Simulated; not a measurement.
A nudged elastic band was laid between two geometries of CH6N2OS (11 atoms, charge 0, multiplicity 1).

Computed with an electronic-structure code, RKS B3LYP-D4/STO-3G.

* movable images: 9
* climbing image: yes
* spring: 5.0 eV/Å²
* optimiser: quadratic models (default)
* start path: through a guess of the saddle point
* force threshold: 0.05 eV/Å
* iteration limit: 60
* end points: relaxed

Image 0:

```xyz
11
Properties=species:S:1:pos:R:3
N -1.129 0.661 0.306
C 0.183 0.081 -0.234
N 0.683 -0.820 0.887
O 1.232 1.067 -0.494
S -0.161 -0.698 -1.881
H -0.846 1.152 1.206
H -1.343 1.474 -0.343
H -0.159 -1.390 1.188
H 1.314 -1.538 0.426
H 1.665 1.122 0.437
H -1.374 -1.169 -1.477
```

Image 10:

```xyz
11
Properties=species:S:1:pos:R:3
N -0.609 1.112 0.529
C 0.168 0.060 -0.251
N 0.217 -1.148 0.691
O 1.470 0.643 -0.575
S -0.525 -0.499 -1.877
H -1.457 0.607 0.916
H -1.022 1.767 -0.195
H 0.971 -1.772 0.278
H 0.685 -0.774 1.570
H 1.583 1.288 0.216
H -1.415 -1.342 -1.281
```

What changes between the two ends?

No bond is made or broken. The height of N1 over the plane of its neighbours goes from 0.49 to -0.47 Å. The two ends are copies of one structure, up to a mirror image or an exchange of like atoms.

What energy profile does the band end with?

The forces met the threshold. The highest image is number 3 of 0 to 10, 38.9 kJ/mol above the ends, which have the same energy within 2 meV. A vibrational analysis at the climbing image gives one clearly imaginary mode, 633i cm⁻¹: a first-order saddle point. Limits of this set-up: minimal basis.

```csv
image,path coordinate (Å),energy (kJ/mol),height of N1 over the plane of its neighbours (Å)
0,0.00,0.0,0.49
1,0.32,1.8,0.47
2,0.63,19.8,0.29
3,0.95,38.9,-0.04
4,1.40,18.4,-0.43
5,1.84,17.3,-0.45
6,2.29,16.5,-0.46
7,2.74,13.1,-0.46
8,3.19,7.4,-0.47
9,3.64,2.1,-0.47
10,4.09,0.0,-0.47
```

What is the geometry of the highest image?


```xyz
11
Properties=species:S:1:pos:R:3
N -0.850 0.944 0.298
C 0.225 0.111 -0.223
N 0.572 -0.841 0.933
O 1.454 0.840 -0.573
S -0.215 -0.688 -1.856
H -1.084 0.901 1.301
H -1.447 1.503 -0.330
H -0.224 -1.544 0.973
H 1.377 -1.423 0.560
H 1.634 1.342 0.306
H -1.379 -1.201 -1.370
```

What are the harmonic wavenumbers there?

633i, 210, 216, 239, 303, 347, 372, 421, 444, 489, 689, 886, 962, 1018, 1155, 1164, 1272, 1435, 1531, 1695, 1827, 2945, 3472, 3661, 3695, 3733, 3956 cm⁻¹.

Run time: 4.6 min on 1 thread of Arm Neoverse V1 (shared host), peak memory 0.1 GiB.
